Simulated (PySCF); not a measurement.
Here is a job for PySCF.
```python
from pyscf import gto, scf, dft

mol = gto.Mole()
mol.atom = '''
    C    -0.765961    1.134576    0.043215
    C    -1.362820   -0.125510   -0.052862
    C    -0.611660   -1.290375    0.001809
    C     0.765961   -1.134576   -0.043215
    C     1.362820    0.125510    0.052862
    C     0.611660    1.290375   -0.001809
    H    -1.380485    2.008172    0.239768
    H    -2.426620   -0.203562   -0.257021
    H    -1.072546   -2.263294   -0.061904
    H     1.380485   -2.008172   -0.239768
    H     2.426620    0.203562    0.257021
    H     1.072546    2.263294    0.061904
'''
mol.basis = '3-21g'
mol.charge = 2
mol.spin = 2
mol.verbose = 4
mol.build()

mf = dft.UKS(mol)
mf.xc = 'tpss'
mf.kernel()
```

Q: What does this run give for the <S^2>, nuclear repulsion energy?

A: 
```
Property                        Value
------------------------  -----------
<S^2>                           2.003
nuclear repulsion energy  204.1906 Eh
```

The <S^2> belongs to the state on which the SCF converged, which isn't shown to be the lowest. The nuclear repulsion energy depends only on the nuclei and their positions.

Q: Roughly what does it cost on one core?

A: very roughly 16 core-seconds.
